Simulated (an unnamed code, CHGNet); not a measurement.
How well does each level of theory give the cohesive energy of wurtzite BeO?

Reference value: 6.19 ± 0.03 eV/atom (worked out here from tabulated enthalpies at 298 K, copied from a table, unchecked, brought to a static lattice with a Debye model, atoms in their spin–orbit ground levels; inputs from the CRC Handbook).

| level (code) | value (eV/atom) | cell (Å³/atom) | error (eV/atom) |
|---|---|---|---|
| CHGNet-r²SCAN | 5.80 | 6.89 | -0.39 |
| LDA (unnamed code) | 7.11 | 6.65 | +0.92 |
| PBE (unnamed code) | 6.16 | 7.01 | -0.03 |
| r²SCAN (unnamed code) | 6.30 | 6.85 | +0.11 |
| HSE06 (unnamed code) | 6.08 | 6.81 | -0.11 |
| r²SCANh (unnamed code) | 6.24 | 6.80 | +0.05 |
| Hartree–Fock (unnamed code) | 4.72 | 6.78 | -1.47 |

Leaving aside CHGNet-r²SCAN (doubt noted below): Once the reference is moved by up to 0.20 eV/atom (a margin picked here for doubts on the reference and the settings) and values within 0.03 eV/atom count as equal, the nearest can be PBE (-0.03 eV/atom), r²SCANh (+0.05 eV/atom), r²SCAN (+0.11 eV/atom) or HSE06 (-0.11 eV/atom). Among them Hartree–Fock (-1.47 eV/atom) misses by most. Within 0.5 eV/atom: PBE, r²SCAN, HSE06, r²SCANh.

Free atoms are spin-polarised, in the lowest state found; at levels without +SOC their spin–orbit coupling is left out.  CHGNet-r²SCAN: free atoms can lie outside what these potentials were trained on. Each level is taken at its own relaxed cell. Cutoffs and k meshes differ between the levels. The unnamed code's density-functional and Hartree–Fock values are scalar-relativistic unless marked +SOC, with PAW data made under PBE.

Machine-learned potentials (CHGNet-r²SCAN) are trained on DFT data: a solid inside that data is no test of them.

Differences are worked out from the printed values.

The unnamed code is a first-principles code.
